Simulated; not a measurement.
Species: C2H11N3Si, charge 0, multiplicity 1. 
Geometry from a B3LYP-D3(BJ)/def2-TZVP optimisation:
```
Si
N 1 1.7183
H 2 1.0066 1 120.63
H 2 1.0066 3 112.24 1 -152.41
N 1 1.7257 2 103.82 3 40.79
H 5 1.0076 1 120.38 2 -158.96
H 5 1.0083 6 110.98 1 148.85
N 1 1.7264 2 103.14 3 168.02
H 8 1.0076 1 120.56 2 164.07
H 8 1.0082 9 111.01 1 -148.88
C 1 1.8783 2 118.63 3 -75.61
H 11 1.0943 1 107.87 2 68.72
H 11 1.0969 12 105.68 1 -116.40
C 11 1.5337 12 109.98 13 -118.45
H 14 1.0913 11 111.34 12 178.58
H 14 1.0924 15 107.13 11 -121.42
H 14 1.0924 15 107.86 16 -115.48
```
Charge 0, spin multiplicity 1.


Wanted: enthalpy of formation at 298 K (from the atomisation energy, B3LYP-D3(BJ)/def2-TZVP harmonic zero-point and thermal terms from the program, and the atoms' enthalpies of formation in the G2/97 table, which holds older values for B and Si; no spin-orbit terms, and no core term in the frozen-core levels), in kcal/mol. Cores are frozen in the correlated levels unless marked. UHF or UKS for open shells. Spin-orbit coupling is left out. Non-relativistic. The coupled-cluster limit lacks core correlation, which all-electron functionals hold. Basis-set limits of correlation are two-point, X^-3; Hartree-Fock from the larger set. The bracket is a focal-point correction in the basis named.

```
level                                                                 program  enthalpy of formation at 298 K (kcal/mol)  minus last row
-------------------------------------------------------------  --------------  -----------------------------------------  --------------
r2SCAN/def2-TZVPD                                                     unnamed                                      -68.7            11.6
PBE0-D3(BJ)/def2-TZVP                                         unnamed + dftd3                                      -75.6             4.7
PBE0-D4/def2-TZVP                                             unnamed + dftd4                                      -75.3             5.0
HSE06-D3(BJ)/def2-TZVPD                                       unnamed + dftd3                                      -77.2             3.1
LC-wPBE-D3(BJ)/def2-TZVPD                                     unnamed + dftd3                                      -80.4            -0.1
B2GP-PLYP/def2-TZVPD                                                  unnamed                                      -53.3            27.0
RPA@PBE/cc-pV(Q+d)Z                                                   unnamed                                      -12.2            68.1
MP2/6-31G*                                                            unnamed                                       87.4           167.7
MP2/aug-cc-pV(D+d)Z                                                   unnamed                                       17.4            97.7
SCS-MP2/6-31G*                                                        unnamed                                       91.0           171.3
CCSD/6-31G                                                            unnamed                                      205.2           285.5
CCSD(T)/6-31G                                                         unnamed                                      198.2           278.5
CCSD(T)/cc-pVTZ                                                       unnamed                                      -30.5            49.8
RI-MP2/CBS(cc-pV(T+d)Z,cc-pV(Q+d)Z)+[CCSD(T)-MP2]/cc-pV(D+d)Z         unnamed                                      -82.2            -1.9
CCSD(T)/CBS(cc-pV(T+d)Z,cc-pV(Q+d)Z)                                  unnamed                                      -80.3             0.0
```
